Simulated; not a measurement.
The gradient vanishes at this geometry of CH3(NH2) (point group C2v).

```xyz
7

C      0.0000     0.4179     0.0000
H      0.9946     0.9945     0.0000
H      0.0000     1.5332     0.0000
H     -0.9946     0.9945     0.0000
N      0.0000    -0.9614     0.0000
H      0.0000    -1.4894     0.8640
H      0.0000    -1.4894    -0.8640
```
Charge 0, spin multiplicity 1.

### Question
Minimum or saddle, according to PBE-D3(BJ)/def2-TZVP, restricted?

### Answer
Saddle of order 4, 2868i, 1259i, 628i, 454i cm⁻¹. Modes (cm⁻¹): 2868i, 1259i, 628i, 454i, 789, 1117, 1147, 1225, 1488, 1614, 2613, 2714 (the lowest ones). The lowest imaginary mode moves mainly H3, H2, H4. Stepping along it and relaxing lowers the energy by 548.6 kJ/mol: the bonds are kept, in a shape that is tetrahedral (that point against this one: C–N 1.44 against 1.38 Å; C–H 1.10/1.11 against 1.12/1.15 Å; sorted bond angles differing by up to 67°), and the point group is then Cs (first-order saddle, 660i cm⁻¹). Further pushes lead 19.94 kJ/mol lower still, to a minimum (same bonds, tetrahedral; Cs). The finite-difference Hessian keeps the D3 coordination weights fixed.
